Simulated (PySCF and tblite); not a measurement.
The numbers below are computed, except where a source is named.
C3H4O2, numbered as in [CH2:1]=[CH:2][O:3][CH:4]=[O:5].

The ensemble was built from 90 distance-geometry starts (ETKDG, MMFF94s, GFN2-xTB) and rests on GFN2-xTB geometries. Energies: CAM-B3LYP-D3(BJ)/def2-TZVP (IEF-PCM, chloroform), with GFN2-xTB thermal terms (modes under about 100 cm⁻¹ blended into free rotors). Symmetry numbers and mirror images are counted. Conformers within 3 kcal/mol (GFN2-xTB free energy) were kept, 10 at most. Couplings: B3LYP/pcJ-1. Couplings are for ¹³C, ¹H, ¹⁷O. Of two unlike H on one atom, a is the less shielded (wB97X-D/pcSseg-1 (IEF-PCM, chloroform)). Programs: PySCF with density fitting and tblite.

Torsions listed: C1–C2–O3–C4, C2–O3–C4–O5.

| conformer | shape | weight % |
| --- | --- | --- |
| 1 | 180°, 0° | 99.4 |
| 2 | 0°, 0° | 0.6 |

(1) Give the couplings in each conformer and the averages at 298.15 K (pairs that fast motion interchanges averaged).

Results:

(1) 
```tsv
coupling	pairs	1	2	average (Hz)
¹J(C1,C2)	1	97.4	89.8	97.3
²J(C1,O3)	1	-11.0	4.2	-10.9
⁴J(C1,O5)	1	-0.7	-4.3	-0.7
¹J(C1,H1b)	1	173.4	166.3	173.4
¹J(C1,H1a)	1	164.0	173.8	164.0
²J(C1,H2)	1	9.2	6.6	9.2
¹J(C2,O3)	1	23.1	28.0	23.1
³J(C2,O5)	1	-2.5	-0.2	-2.5
²J(H1b,C2)	1	10.0	8.0	10.0
²J(H1a,C2)	1	-8.2	-7.2	-8.2
¹J(C2,H2)	1	196.9	198.9	196.9
³J(C2,H4)	1	5.9	8.9	5.9
¹J(O3,C4)	1	37.7	39.1	37.7
²J(O3,O5)	1	-7.3	-6.9	-7.3
³J(H1b,O3)	1	-11.7	-4.0	-11.6
³J(H1a,O3)	1	-3.6	-2.4	-3.6
²J(H2,O3)	1	-1.8	-24.3	-1.9
²J(O3,H4)	1	-46.8	-47.6	-46.8
¹J(C4,O5)	1	27.2	27.7	27.2
⁴J(H1b,C4)	1	0.5	-0.8	0.5
³J(H2,C4)	1	4.0	9.5	4.1
¹J(C4,H4)	1	234.9	232.2	234.9
²J(H4,O5)	1	-9.7	-9.6	-9.7
²J(H1b,H1a)	1	-2.7	-3.9	-2.7
³J(H1b,H2)	1	7.8	9.1	7.8
⁵J(H1b,H4)	1	1.8	1.8	1.8
³J(H1a,H2)	1	15.4	16.7	15.4
⁵J(H1a,H4)	1	0.9	0.8	0.9
⁴J(H2,H4)	1	-1.1	1.3	-1.1
```

The calculation behind this (9 atoms in its input) took 2.4 min of wall time on one thread of Arm Neoverse N1. The host was shared with other jobs.
